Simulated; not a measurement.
**What each rung costs, and what it gives**

Saddle point of C2H4ClF, closed shell (C₂H₄ClF (FCCCl) → C₂H₃Cl (C=CCl) + HF; bonds formed: F1–H8; bonds broken: F1–C2, C5–H8), PBE0-D4/def2-TZVP structure:

F1  (-1.671, -0.551, -0.138)
C2  (0.182, -0.602, -0.380)
H3  (0.139, -0.533, -1.459)
H4  (0.280, -1.591, 0.050)
C5  (0.403, 0.523, 0.417)
Cl6  (0.743, 2.059, -0.334)
H7  (0.840, 0.413, 1.401)
H8  (-0.915, 0.282, 0.443)
(Å)

Barriers are electronic and count from the start structure reached by relaxing down the imaginary mode.

Basis: as named in each row; cores frozen in the correlated methods. B3LYP uses VWN-RPA correlation. Extrapolation: Hartree–Fock as exp(−7.88 √X), correlation as X^−2.97.

Times are rough, for one single point on 2 threads of a shared host (Arm Neoverse V2).

The estimate by CCSD(T) at an estimated basis limit (MP2 extrapolated from triple and quadruple zeta, plus CCSD(T) − MP2 in triple zeta) is 275.8 kJ/mol.

```
      method       basis  time (s)  barrier (kJ/mol)  method less estimate
          HF      STO-3G   under 1             598.9                 323.1
      PBE-D4      STO-3G   under 1             328.2                  52.5
       SPW92    def2-SVP   under 1             238.5                 -37.3
    B3LYP-D4       6-31G   under 1             258.9                 -16.8
      PBE-D4    def2-SVP   under 1             244.2                 -31.6
     PBE0-D4    def2-SVP   under 1             278.4                   2.6
       SPW92  def2-TZVPP         1             225.5                 -50.2
      PBE-D4  def2-TZVPP         2             232.2                 -43.5
     BLYP-D4  def2-TZVPP         2             232.7                 -43.1
    BHLYP-D4  def2-TZVPP         2             296.3                  20.5
     PBE0-D4  def2-TZVPP         2             266.7                  -9.1
    B3LYP-D4  def2-TZVPP         2             260.4                 -15.4
     CCSD(T)    def2-SVP         2             300.2                  24.5
CAM-B3LYP-D4  def2-TZVPP         3             271.1                  -4.7
     wB97M-V    def2-SVP         3             281.1                   5.4
   r2SCAN-D4  def2-TZVPP         4             253.5                 -22.3
  r2SCAN0-D4  def2-TZVPP         4             277.8                   2.1
  RPA on PBE  def2-TZVPP         4             273.7                  -2.1
      B2PLYP  def2-TZVPP         4             266.7                  -9.1
    PBE-QIDH  def2-TZVPP         4             284.4                   8.7
     wB97X-V  def2-TZVPP         6             278.2                   2.5
     wB97M-V  def2-TZVPP         7             268.6                  -7.2
      B97M-V  def2-TZVPP         8             268.2                  -7.5
         MP2  def2-QZVPP        14             273.9                  -1.9
     CCSD(T)  def2-TZVPP        58             280.4                   4.7
```

All methods are single points on the PBE0-D4 structures.

No T1 diagnostic of these runs exceeds 0.019.
